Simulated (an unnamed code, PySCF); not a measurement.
Species: C5H5N (charge 0, singlet). 
Structure (B3LYP-D3(BJ)/def2-TZVP (unnamed code) minimum search):
```xyz
11

N     -0.0083    -0.0086     1.4115
C      0.0081     0.0084    -1.3785
C     -0.0095     1.1349     0.7265
C      0.0010    -1.1436     0.7127
C      0.0094    -1.1892    -0.6767
C     -0.0015     1.1973    -0.6623
H      0.0145     0.0150    -2.4610
H     -0.0171     2.0459     1.3156
H      0.0018    -2.0618     1.2907
H      0.0168    -2.1411    -1.1908
H     -0.0029     2.1554    -1.1648
```
Charge 0, spin multiplicity 1.

Quantity: atomisation energy (electronic, to ground-state atoms), in kJ/mol. Correlated levels leave the core frozen unless marked. Open shells are spin-unrestricted. Spin-orbit coupling is left out. Non-relativistic. The coupled-cluster limit lacks core correlation, which all-electron functionals hold. CBS(X,Y): correlation extrapolated as X^-3; Hartree-Fock from the larger set. The bracket is a focal-point correction in the basis named.

| level | program | atomisation energy (kJ/mol) |
|---|---|---|
| HF/6-31G | unnamed code | 3486.0 |
| HF-D4/def2-TZVPD | PySCF + dftd4 | 3827.0 |

**Question.** What does RI-MP2/CBS(cc-pVTZ,cc-pVQZ)+[CCSD(T)-MP2]/cc-pVTZ (unnamed code) give?

**Answer.** 5164.9 kJ/mol, so HF-D4/def2-TZVPD differs from it by -1337.9 kJ/mol.
